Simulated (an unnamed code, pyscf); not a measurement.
PH₃ (SMILES P) + AlH₃ (SMILES [AlH3]) → PH₃ (SMILES P) + AlH₃ (SMILES [AlH3]), a four-centre exchange on the singlet surface: H–P, Al–H broken, H–P, Al–H formed. Structures and frequencies: ωB97X-D3(BJ)/def2-SVP in PySCF. Wave-function energies: unnamed code, frozen core, RHF or UHF references. In kJ/mol, from the separated reactants.

Cost: rough CPU time of the saddle's run relative to CCSD(T)/cc-pV(D+d)Z, from one job on a shared machine, with the HF step and its search for lower states.

| level | barrier | reaction energy | cost |
|---|---|---|---|
| PBE/def2-TZVP | 93.29 | 0.00 | – |
| r²SCAN/def2-TZVP | 98.69 | 0.00 | – |
| CCSD(T)/cc-pV(D+d)Z | 143.44 | 0.00 | 1 |
| CCSDT(Q)/cc-pV(D+d)Z | 142.13 | 0.00 | 67 |
| CCSD(T)/cc-pV(T+d)Z | 129.60 | 0.00 | 7 |
| CCSD(T)/cc-pV(Q+d)Z | 125.80 | 0.00 | – |

In cc-pV(D+d)Z, going from CCSD(T) to CCSDT(Q) shifts the barrier by -1.31 and the reaction energy by 0.00 kJ/mol. With HF in the quadruple-zeta basis and the correlation energy extrapolated as X⁻³ from X = 3, 4, CCSD(T) gives 123.70 and 0.00; adding the double-zeta shift gives ΔE‡ = 122.38 and ΔE = 0.00 kJ/mol, without core correlation, relativity or geometry relaxation at these levels. On the reactant side the descent ends in an adduct with a Al–P contact (not fully relaxed), 79.61 kJ/mol under the separated species and 189.67 kJ/mol under the saddle at ωB97X-D3(BJ)/def2-TZVP. On the product side the descent ends in an adduct with a Al–P contact (not fully relaxed), 82.93 kJ/mol under the separated species and 192.98 kJ/mol under the saddle at ωB97X-D3(BJ)/def2-TZVP. At ωB97X-D3(BJ) the barrier from the zero used here is 110.05 kJ/mol. This is the saddle that the search found; another between the same sides may lie lower.
